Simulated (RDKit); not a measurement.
Job for RDKit: MMFF94 on CH6Si (SMILES C[SiH3]).

```python
from rdkit import Chem
from rdkit.Chem import AllChem, rdDetermineBonds

blocks = [
'''8

C    -0.16648332    1.04262679    3.78299490
Si    0.21139293   -0.71782473    3.26646398
H    -1.15865120    1.11218436    4.23247084
H    -0.13479883    1.71355993    2.92309525
H     0.56250709    1.39448355    4.51531681
H     0.16363024   -1.63870880    4.42765178
H     1.55020644   -0.81301684    2.63744143
H    -0.78841603   -1.19145762    2.27182156
''',
]
mol = None
for b in blocks:
    f = Chem.MolFromXYZBlock(b)
    rdDetermineBonds.DetermineBonds(f, charge=0)
    mol = f if mol is None else Chem.CombineMols(mol, f)
Chem.SanitizeMol(mol)
print(Chem.MolToSmiles(Chem.RemoveHs(mol)))
ff = AllChem.MMFFGetMoleculeForceField(mol, AllChem.MMFFGetMoleculeProperties(mol), nonBondedThresh=100.0, ignoreInterfragInteractions=False)
e = ff.CalcEnergy()
print(f'MMFF94 energy {e:.6f} kcal/mol')
```

It printed:

```
C[SiH3]
MMFF94 energy 0.147229 kcal/mol
```

The run finished.

Cost: very roughly 0.03 core-seconds.
